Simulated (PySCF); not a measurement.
Gas-phase reaction: 4 AlCH3 = 4 AlH + H2 + C4H6 (cyclic)

Computed with PySCF and rigid-rotor harmonic-oscillator thermochemistry at 1 bar. † marks an energy on the PBE0/def2-TZVP geometry and frequencies; other levels use their own. MP2 and CCSD(T) freeze the core. 6-31G* has spherical d functions here. All species are closed-shell singlets. B3LYP is the form with VWN-RPA correlation. AlCH3: computed as isolated molecules; such fragments, hydroxides, amides, oligomers or adducts are transient or little studied in the gas. MP2 isn't extrapolated to the basis-set limit. CCSD(T) isn't extrapolated to the basis-set limit.

| level | ΔH°(298 K), kJ |
|---|---|
| B3LYP/6-31G* | 408 |
| B3LYP/def2-TZVP† | ___ |
| CCSD(T)/def2-TZVPP† | 432 |
| HF/def2-TZVP† | 391 |
| M06-2X/def2-TZVP† | ___ |
| MP2/def2-SVP† | 427 |
| PBE/def2-TZVP† | 446 |
| PBE0/def2-TZVP | ___ |
| r2SCAN/def2-TZVP† | ___ |
| LDA/def2-TZVP† | 489 |
| ωB97X-V/def2-TZVP† | 437 |

What belongs in the gaps?


- B3LYP/def2-TZVP†, ΔH°(298 K), kJ: 430
- M06-2X/def2-TZVP†, ΔH°(298 K), kJ: 464
- PBE0/def2-TZVP, ΔH°(298 K), kJ: 454
- r2SCAN/def2-TZVP†, ΔH°(298 K), kJ: 471
